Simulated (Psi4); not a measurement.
# BHO2 (SMILES O=BO): HF/STO-3G

What is the vertical ionisation energy of BHO2 at HF/STO-3G? Input form: a Python script.

The results are computed with Psi4 1.11.

## 1. The molecule

BHO2 has 4 atoms, charge 0, and is taken as a singlet. As SMILES, `O=BO`. The shape is that of a PBE0-D4/def2-TZVP optimisation.

Bond lengths: O1–B2 1.210 Å, B2–O3 1.322 Å, O3–H4 0.960 Å. Angles: O1–B2–O3 177.5°, B2–O3–H4 117.0°.

## 2. A single-point energy at HF/STO-3G

Contents of job.py:

```python
import psi4

psi4.set_memory('1600 MB')
psi4.set_num_threads(1)
psi4.core.set_output_file('psi4.out', False)

mol = psi4.geometry("""
0 1
O     -1.555100     0.523500     0.428500
B     -0.423900     0.132000     0.248600
O      0.816700    -0.302000     0.108600
H      1.162300    -0.353500    -0.785700
symmetry c1
""")

psi4.set_options({
    'puream': True,
    'e_convergence': 1e-09,
    'd_convergence': 1e-08,
    'scf_type': 'pk',
})

result, w = psi4.energy("hf/STO-3G", return_wfn=True)
psi4.oeprop(w, "WIBERG_LOWDIN_INDICES", "DIPOLE", "LOWDIN_CHARGES", title="HF")
print('E =', round(result, 9))
```

The run is started by

```sh
$ python job.py
```

psi4.out:

```text
[...]
  Running in c1 symmetry.
[...]
  Nuclear repulsion =   54.005576575383920
[...]
  Multiplicity = 1
[...]
  Nalpha       = 11
  Nbeta        = 11
[...]
    Number of basis functions: 16
[...]
   @RHF iter   1:  -172.54458755590139   -1.56321e+00   2.88473e-02 DIIS/ADIIS
[...]
   @RHF iter  12:  -172.70210957840010   -3.12639e-13   3.37803e-09 DIIS
[...]
    Orbital Energies [Eh]
    ---------------------
    Doubly Occupied:
       1A    -20.318654     2A    -20.235707     3A     -7.433019
       4A     -1.330995     5A     -1.232252     6A     -0.693444
       7A     -0.527152     8A     -0.509753     9A     -0.476907
      10A     -0.373448    11A     -0.358660
[...]
  @RHF Final Energy:  -172.70210957840010
   => Energetics <=
    Nuclear Repulsion Energy =             54.0055765753839196
    One-Electron Energy =                -346.4353875170451715
    Two-Electron Energy =                 119.7277013632611187
    Total Energy =                       -172.7021095784000977
[...]
 Multipole Moments:
 ------------------------------------------------------------------------------------
     Multipole            Electronic (a.u.)      Nuclear  (a.u.)        Total (a.u.)
 ------------------------------------------------------------------------------------
 L = 1.  Multiply by 2.5417464519 to convert [e a0] to [Debye]
 Dipole X            :         -0.6932545            1.4880401            0.7947856
 Dipole Y            :          0.2264756           -0.4555203           -0.2290447
 Dipole Z            :          0.2758624           -0.9694934           -0.6936309
 Magnitude           :                                                    1.0794765
[...]
```

Standard output:

```text
Memory set to   1.490 GiB by Python driver.
  Threads set to 1 by Python driver.
E = -172.702109578
```

It took 3.6 s on 1 thread of Intel Xeon Platinum 8175M at 2.50GHz (Skylake/Cascade Lake), shared host; peak memory 0.18 GiB.

## 3. The doublet cation: energy and gradient at UHF/STO-3G

Contents of calc.py:

```python
import psi4

psi4.set_memory('1600 MB')
psi4.set_num_threads(1)
psi4.set_output_file('psi4.out', False)

m = psi4.geometry("""
1 2
O     -1.555100     0.523500     0.428500
B     -0.423900     0.132000     0.248600
O      0.816700    -0.302000     0.108600
H      1.162300    -0.353500    -0.785700
symmetry c1
no_reorient
no_com
""")

psi4.set_options(dict(reference='uhf', puream=True, e_convergence=1e-09, d_convergence=1e-08, scf_type='pk', maxiter=200))

e, wfn = psi4.gradient("scf/STO-3G", molecule=m, return_wfn=True)
psi4.oeprop(wfn, "QUADRUPOLE", "WIBERG_LOWDIN_INDICES", "MULLIKEN_CHARGES")
print('gradient / Eh bohr^-1')
print(e.np.round(6))
print(f'energy = {wfn.energy():.10f} Eh')
for k, v in sorted(psi4.core.scalar_variables().items()):
    print(f'{k:45s} {v:18.10f}')
```

The run is started by

```sh
$ python calc.py
```

psi4.out:

```text
[...]
  Running in c1 symmetry.
[...]
  Nuclear repulsion =   54.005576575383920
[...]
  Multiplicity = 2
[...]
  Nalpha       = 11
  Nbeta        = 10
[...]
    Number of basis functions: 16
[...]
   @UHF iter   1:  -172.25458683689016   -1.27321e+00   2.50135e-02 DIIS/ADIIS
[...]
   @UHF iter  17:  -172.41141520303341   -3.41061e-13   7.17363e-09 DIIS
[...]
   @S^2 Observed:                8.370252955E-01
[...]
    Orbital Energies [Eh]
    ---------------------
    Alpha Occupied:
       1A    -20.807129     2A    -20.793497     3A     -7.897989
       4A     -1.755788     5A     -1.738368     6A     -1.073002
       7A     -0.972123     8A     -0.948506     9A     -0.920115
      10A     -0.873326    11A     -0.845132
    Alpha Virtual:
      12A     -0.006261    13A      0.009381    14A      0.099729
      15A      0.313848    16A      0.873622
    Beta Occupied:
[...]
  @UHF Final Energy:  -172.41141520303341
   => Energetics <=
    Nuclear Repulsion Energy =             54.0055765753839196
    One-Electron Energy =                -337.0424765914899581
    Two-Electron Energy =                 110.6254848130726032
    Total Energy =                       -172.4114152030334139
  UHF NO Occupations:
  HONO-2 :    9  A 1.9961649
  HONO-1 :   10  A 1.9614805
[...]
  -Total Gradient:
     Atom            X                  Y                   Z
    ------   -----------------  -----------------  -----------------
       1        0.158055418234    -0.054539124584    -0.027137744760
       2       -0.208034749782     0.072282818370     0.029578130243
       3        0.074777669386    -0.022902680997    -0.048573326101
       4       -0.024798337837     0.005158987212     0.046132940618
[...]
 Multipole Moments:
 ------------------------------------------------------------------------------------
     Multipole            Electronic (a.u.)      Nuclear  (a.u.)        Total (a.u.)
 ------------------------------------------------------------------------------------
 L = 1.  Multiply by 2.5417464519 to convert [e a0] to [Debye]
 Dipole X            :         12.9558274          -12.9718360           -0.0160087
 Dipole Y            :         -3.8913793            3.9277958            0.0364165
 Dipole Z            :         -9.3620151            8.9839470           -0.3780681
 Magnitude           :                                                    0.3801551
 L = 2.  Multiply by 1.3450342976 to convert [e a0^2] to [Debye ang]
 Quadrupole XX       :       -104.5009926           96.1761913           -8.3248013
 Quadrupole XY       :         32.6826285          -32.7700659           -0.0874374
[...]
  Mulliken Charges: (a.u.)
   Center  Symbol    Alpha    Beta     Spin     Total
       1     O     4.49347  3.50564  0.98783  0.00089
       2     B     1.91259  2.30019 -0.38760  0.78721
       3     O     4.30303  3.87796  0.42507 -0.18099
       4     H     0.29091  0.31621 -0.02530  0.39289
   Total alpha = 11.00000, Total beta = 10.00000, Total charge =  1.00000
  Wiberg Bond Indices using Orthogonal Lowdin Orbitals:
  Total Bond Index:
  Irrep: 1 Size: 4 x 4
[...]
```

The script printed:

```text
Memory set to   1.490 GiB by Python driver.
  Threads set to 1 by Python driver.
gradient / Eh bohr^-1
[[ 0.158055 -0.054539 -0.027138]
 [-0.208035  0.072283  0.029578]
 [ 0.074778 -0.022903 -0.048573]
 [-0.024798  0.005159  0.046133]]
energy = -172.4114152030 Eh
CURRENT ENERGY                                   -172.4114152030
CURRENT REFERENCE ENERGY                         -172.4114152030
DD SOLVATION ENERGY                                 0.0000000000
HF KINETIC ENERGY                                 169.8992188073
HF POTENTIAL ENERGY                              -342.3106340103
HF TOTAL ENERGY                                  -172.4114152030
HF VIRIAL RATIO                                     2.0147863917
NUCLEAR REPULSION ENERGY                           54.0055765754
ONE-ELECTRON ENERGY                              -337.0424765915
PCM POLARIZATION ENERGY                             0.0000000000
PE ENERGY                                           0.0000000000
SCF ITERATION ENERGY                             -172.4114152030
SCF ITERATIONS                                     17.0000000000
SCF TOTAL ENERGY                                 -172.4114152030
TWO-ELECTRON ENERGY                               110.6254848131
```

Wall time 3.6 s (1 thread of Intel Xeon Platinum 8175M at 2.50GHz (Skylake/Cascade Lake), shared host); peak memory 0.18 GiB.

## 4. Results

At HF/STO-3G:

| quantity | value |
| --- | --- |
| singlet BHO2: total energy | -172.70211 Eh |
| singlet BHO2: dipole moment | 2.74 D |
| singlet BHO2: HOMO energy | -9.76 eV |
| singlet BHO2: LUMO energy | 10.45 eV |
| singlet BHO2: HOMO–LUMO gap | 20.21 eV |
| doublet cation: total energy | -172.41142 Eh |
| doublet cation: HOMO energy (highest over α and β) | -20.77 eV |
| doublet cation: LUMO energy (lowest over α and β) | -6.73 eV |
| doublet cation: ⟨S²⟩ | 0.837 |
| doublet cation: largest force on an atom | 11.427 eV/Å |
| vertical ionisation energy (to the doublet cation) | 7.910 eV |

What this shows: The vertical ionisation energy comes to 7.91 eV (763 kJ/mol). The negative HOMO energy of the first species, 9.76 eV, lies 1.85 eV above that difference. In a minimal basis such a difference can be off by several eV, whatever the method. Mulliken charges (doublet cation) run from -0.18 on O3 to +0.79 on B2.
